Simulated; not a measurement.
We consider fcc Sr, described by LDA (plane waves, PAW).

Settings: plane-wave cutoff 520 eV, 18×18×18 k mesh, Fermi–Dirac smearing of the program's default width, scalar-relativistic PAW data made under PBE.

Computed at the level's own relaxed cell.

Hill averages of the elastic tensor: K = 13.7 GPa, G = 6.8 GPa. Volume 48.599 Å³/atom, mean atomic mass 87.620 u.

### Question
Work out the density, the sound velocities of a polycrystal and the elastic Debye temperature at this level.

### Answer
ρ = 1.66054 × 87.620/48.599 = 2.994 g/cm³. v_l = √[(K + 4G/3)/ρ] = 2.758 km/s and v_t = √(G/ρ) = 1.507 km/s. The mean follows from 3/v_m³ = 1/v_l³ + 2/v_t³: v_m = 1.681 km/s. Θ_D = (ħ/k_B) v_m (6π²/V)^(1/3) = 76.38 K Å s/km × 1.681 × 1.0681 Å⁻¹ = 137 K, counting all atoms of the cell.
